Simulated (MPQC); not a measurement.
**HF/def2-TZVP run of C2H2S (ethenethione)**

What is the energy change on altering one bond length of C2H2S (ethenethione) at HF/def2-TZVP? 

The results are computed with MPQC 2.3.1.

4 further runs of the same task are left out: 1 that didn't finish, 3 set aside as unsound or not needed.

## 1. The structure to begin with

C2H2S: 5 atoms, total charge 0, spin state singlet. SMILES: `C=C=S`. Geometry: relaxed at PBE0-D4/def2-TZVP.

Bond lengths: C1–C2 1.303 Å, C2–S3 1.551 Å, C1–H4 1.084 Å, C1–H5 1.084 Å. Angles: C1–C2–S3 180.0°, C2–C1–H4 120.5°, C2–C1–H5 120.5°, H4–C1–H5 118.9°.

## 2. The energy at HF/def2-TZVP

job.in reads:

```
molecule<Molecule>: (
    symmetry = c1
    unit = angstrom
    { atoms geometry } = {
        C  [ 0.548210      -0.249340       0.104130 ]
        C  [ -0.620590       0.282310      -0.117960 ]
        S  [ -2.011740       0.915010      -0.382210 ]
        H  [ 1.399960       0.016540      -0.510810 ]
        H  [ 0.684170      -0.964520       0.906870 ]
    }
)
basis<GaussianBasisSet>: (
    name = "def2-TZVP"
    molecule = $:molecule
    basisdir = "."
    puream = yes
)
mpqc: (
    checkpoint = no
    savestate = no
    restart = no
    do_energy = yes
    do_gradient = no
    optimize = no
    mole<CLHF>: (
        molecule = $:molecule
        basis = $:basis
        total_charge = 0
        memory = 1000000000
        print_evals = yes
        print_npa = yes
        maxiter = 120
        value_accuracy = 1e-08
        guess_wavefunction<CLHF>: (
            molecule = $:molecule
            total_charge = 0
            memory = 1000000000
            value_accuracy = 1e-3
            basis<GaussianBasisSet>: (
                name = "STO-3G"
                molecule = $:molecule
            )
        )
    )
)
```

The basis set def2-TZVP is read from a file made from the Basis Set Exchange's data (not shown).

Started as:

```console
$ mpqc job.in > job.out
```

Output:

```text
MPQC: Massively Parallel Quantum Chemistry
[...]
      CLSCF::init: total charge = 0
[...]
      nbasis = 21
[...]
      iter     1 energy = -468.7199640717 delta = 4.69755e-01
[...]
  LUMO is    16   A =   0.060870
  total scf energy = -474.4158670289
Value of the MolecularEnergy: -474.4158670289
[...]
      symmetry = c1
[...]
```

Wall time 38 s (1 thread of Arm Neoverse V1, shared host); peak memory 0.49 GiB.

## 3. The distorted shape at the same level

job.in reads:

```
% emacs should use -*- KeyVal -*- mode
molecule<Molecule>: (
  symmetry = c1
  unit = angstrom
  { atoms geometry } = {
    C  [ 0.480232 0.108238 -0.297227 ]
    C  [ -0.688568 0.639888 -0.519317 ]
    S  [ -2.079718 1.272588 -0.783567 ]
    H  [ 1.331982 0.374118 -0.912167 ]
    H  [ 0.684170 -0.964520 0.906870 ]
  }
)
basis<GaussianBasisSet>: (
  name = "def2-TZVP"
  molecule = $:molecule
  basisdir = "."
  puream = yes
)
mpqc: (
  checkpoint = no
  savestate = no
  restart = no
  do_energy = yes
  do_gradient = no
  optimize = no
  mole<CLHF>: (
    molecule = $:molecule
    basis = $:basis
    total_charge = 0
    memory = 1000000000
    print_evals = yes
    print_npa = yes
    maxiter = 120
    value_accuracy = 1e-08
    guess_wavefunction<CLHF>: (
      molecule = $:molecule
      total_charge = 0
      memory = 1000000000
      value_accuracy = 1e-3
      basis<GaussianBasisSet>: (
        name = "STO-3G"
        molecule = $:molecule
      )
    )
  )
)
```

The basis set def2-TZVP is read from a file made from the Basis Set Exchange's data (not shown).

Started as:

```console
$ mpqc -o job.out job.in
```

Output:

```text
MPQC: Massively Parallel Quantum Chemistry
[...]
      CLSCF::init: total charge = 0
[...]
      nbasis = 21
[...]
      iter     1 energy = -468.4381673374 delta = 4.75502e-01
[...]
  LUMO is    16   A =   0.024473
  total scf energy = -474.3250329997
Value of the MolecularEnergy: -474.3250329997
[...]
      symmetry = c1
[...]
```

Wall time 37 s (1 thread of Arm Neoverse V1, shared host); peak memory 0.49 GiB.

## 4. Results

Level: HF/def2-TZVP.

| quantity | value |
| --- | --- |
| first shape: total energy | -474.41587 Eh |
| first shape: HOMO energy | -8.95 eV |
| first shape: LUMO energy | 1.66 eV |
| first shape: HOMO–LUMO gap | 10.60 eV |
| distorted shape: total energy | -474.32503 Eh |
| distorted shape: HOMO energy | -9.02 eV |
| distorted shape: LUMO energy | 0.67 eV |
| distorted shape: HOMO–LUMO gap | 9.68 eV |
| energy change with the C1–H5 bond stretched from 1.084 to 1.625 Å | 2.472 eV |

What this shows: One bond (distorted shape) is far stretched, which a spin-restricted single reference describes badly; a broken-symmetry solution may lie lower. With the C1–H5 bond stretched from 1.084 to 1.625 Å the energy rises by 2.47 eV (57 kcal/mol). The first shape isn't relaxed at this level, so the change isn't measured from a minimum. A restricted reference can't describe the breaking bond well at this length.
